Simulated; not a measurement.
C3H9NO can be A, `CCOCN`, or B, `CC(C)(N)O`.

Computed with an electronic-structure code on PBE0-D4/def2-TZVP structures; ΔE is electronic, products minus reactants. CCSD(T)/CBS adds triple-zeta CCSD(T) − MP2 to the extrapolated MP2 energy (def2 sets, frozen cores). Functionals use def2-TZVPP. B3LYP here is the variant with VWN-RPA as its local correlation; programs differ in this. Each species was taken in one conformer, which may not be the lowest.

**Question.** Which is lower in electronic energy at CCSD(T)/CBS, and by how much? (Best estimate.)

**Answer.** Computed: B, by 48.0 kJ/mol.

**Question.** Give E(B) − E(A) in kJ/mol with B3LYP-D4, CCSD/def2-TZVPP, MP2/def2-TZVPP, B3LYP, CCSD(T)/def2-TZVPP, B2PLYP, PBE0-D4. (Best estimate.)

**Answer.** Computed: B3LYP-D4 -34.6, CCSD/def2-TZVPP -43.0, MP2/def2-TZVPP -50.0, B3LYP -28.0, CCSD(T)/def2-TZVPP -45.1, B2PLYP -35.8, PBE0-D4 -39.8. None reverses the order clearly.

Largest T1 diagnostic: 0.010.

The D4 term adds −6.6 kJ/mol with B3LYP and −3.3 kJ/mol with PBE0; it sums over pairs of atoms, weighted by their polarisabilities, and B3LYP, whose exchange is more repulsive, gets the larger term. From PBE to PBE0 (25 % exact exchange), in def2-TZVPP and without D4, E(B) − E(A) moves by −3.5 kJ/mol.

Wall-clock times of runs on species here (14 atoms): PBE0-D4/def2-TZVPP single point (2 runs), 3.2 to 5 s each; B3LYP-D4/def2-TZVPP single point (2 runs), 5.5 to 8 s each; PBE0-D4/def2-TZVP vibrational analysis, 3.7 min; CCSD(T)/def2-TZVPP single point (2 runs), 5 to 5.8 min each. They ran on 4 threads of Arm Neoverse V1. The hosts were shared, and the program was a development build.
